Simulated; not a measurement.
Born–Oppenheimer molecular dynamics of C4H5Cl (10 atoms, charge 0, multiplicity 1). It starts at the highest image of a converged band. Of that band: Neighbouring images differ by up to 2.1 eV, so the band resolves the path poorly. A vibrational analysis at the climbing image gives one clearly imaginary mode, 1652i cm⁻¹: a first-order saddle point.

Computed with UKS B3LYP-D4/def2-SVP.

```yaml
ensemble: NVE (velocity Verlet)
time_step: 0.5 fs
steps_asked: 111
starting_velocities_drawn_for: 100 K
seed: 12364
```

First frame:

```xyz
10
Properties=species:S:1:pos:R:3
C 0.155 1.109 1.594
C -0.169 0.383 0.520
C -0.480 -0.808 -0.070
C 0.068 -0.612 -1.385
Cl 0.907 -1.931 -2.210
H 0.511 0.628 2.511
H 0.153 2.202 1.566
H -1.024 -1.677 0.315
H -0.485 -0.008 -2.111
H 0.447 0.663 -0.729
```

Task: How far do the bonds stretch over the last three quarters of this one trajectory? (Pairs bonded in most of those frames.)

Result: 
```tsv
bond	mean (Å)	spread (Å)	shortest	longest
C1–C2	1.319	0.033	1.27	1.38
C1–H6	1.104	0.009	1.08	1.12
C1–H7	1.098	0.006	1.09	1.11
C2–C3	1.329	0.039	1.28	1.40
C3–C4	1.548	0.037	1.48	1.63
C3–H8	1.106	0.024	1.07	1.15
C4–Cl5	1.918	0.130	1.78	2.10
C4–H9	1.104	0.021	1.07	1.14
C4–H10	1.171	0.132	0.94	1.36
```

Mean temperature of the second half: 1256 K. The conserved energy stayed within 1.1 meV per atom of its start (net change -0.27 meV per atom), so the integration is sound. The kinetic energy rose, since the run started high on the potential surface and went downhill. A run of 0.056 ps of so small a system gives no equilibrium averages. The orbitals were unrestricted but ended closed-shell.

Time of the run: 7.5 min on 2 threads of Intel(R) Xeon(R) Platinum 8259CL CPU @ 2.50GHz (Skylake/Cascade Lake), on a shared host, peak memory 0.3 GiB.
